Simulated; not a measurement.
The input, for the program:

```yaml
crystal:
  periodic: [false, false, false]
  atoms:
    - {symbol: Si, position_ang: [0.000000, -0.090395, 1.282056]}
    - {symbol: Al, position_ang: [0.000000, -0.010029, -1.363245]}
    - {symbol: H, position_ang: [0.000000, 2.787251, 0.769138]}
basis:
  gaussian: {orbitals: 6-31G}
correlation: {method: fic_mrcisd_q, electrons: outside_noble_gas, active_space: {window: {electrons: 6, orbitals: 6}}}
```

```sh
$ dft run in.yaml --threads 1 --pin off --events-out ev --progress --plain --max-ram 2393MiB
```

(1) Roughly how long does this take on 1 thread of Arm Neoverse V1, shared host, and how much host memory?

```
310 factors; integrals over basis functions are off by at most 2.5e-4 eV
mean field evaluation 1: about -14451.6223 eV, gradient 9.2e0 eV
mean field evaluation 2: about -14451.6231 eV, gradient 9.2e0 eV
mean field evaluation 4: about -14452.4618 eV, gradient 9.8e-1 eV
mean field evaluation 8: about -14452.4723 eV, gradient 1.5e-3 eV
mean field evaluation 16: about -14453.0173 eV, gradient 1.6e0 eV
mean field evaluation 32: about -14452.4723 eV, gradient 2.3e-6 eV
mean field -14453.42957826 eV, -531.1537401148 hartree, gradient 1.9e-6 eV, S^2 0.000000; 7 other end points of the search recorded, 0 dependent functions left out; unrestricted orbitals would lower it
reference -14453.42957826 eV, -531.1537401148 hartree; 14, 14 occupied and 14, 14 virtual orbitals, 310 factors
state -14455.69003044 eV, -531.2368102001 hartree
contracted CI cycle   1: correlation 0.00000000 eV, 0.0000000000 hartree, residual 5.61e0 eV
contracted CI cycle   2: correlation -1.19346202 eV, -0.0438589203 hartree, residual 1.65e0 eV
contracted CI cycle   3: correlation -1.30395670 eV, -0.0479195249 hartree, residual 6.83e-1 eV
contracted CI cycle   4: correlation -1.32112953 eV, -0.0485506147 hartree, residual 3.58e-1 eV
contracted CI cycle   5: correlation -1.32597635 eV, -0.0487287321 hartree, residual 2.01e-1 eV
contracted CI cycle   6: correlation -1.32811788 eV, -0.0488074317 hartree, residual 1.49e-1 eV
contracted CI cycle   7: correlation -1.32963456 eV, -0.0488631688 hartree, residual 1.49e-1 eV
contracted CI cycle   8: correlation -1.33088958 eV, -0.0489092900 hartree, residual 1.30e-1 eV
contracted CI cycle   9: correlation -1.33163667 eV, -0.0489367451 hartree, residual 8.42e-2 eV
contracted CI cycle  10: correlation -1.33193253 eV, -0.0489476178 hartree, residual 5.02e-2 eV
contracted CI cycle  11: correlation -1.33203562 eV, -0.0489514062 hartree, residual 2.77e-2 eV
contracted CI cycle  12: correlation -1.33206594 eV, -0.0489525204 hartree, residual 1.41e-2 eV
contracted CI cycle  13: correlation -1.33207615 eV, -0.0489528958 hartree, residual 8.85e-3 eV
contracted CI cycle  14: correlation -1.33208028 eV, -0.0489530473 hartree, residual 5.03e-3 eV
contracted CI cycle  15: correlation -1.33208123 eV, -0.0489530822 hartree, residual 2.14e-3 eV
contracted CI cycle  16: correlation -1.33208141 eV, -0.0489530888 hartree, residual 1.01e-3 eV
state -14455.69003044 eV, -531.2368102001 hartree; corrected -14457.12446868 eV, -531.2895248330 hartree
Total energy: -14457.12446868 eV, -531.2895248330 hartree
```

Natural occupations: 1.9670 1.9380 1.6488 0.3479 0.0532 0.0450.

## Answers

(1) 2.2 s wall and 0.09 GiB.
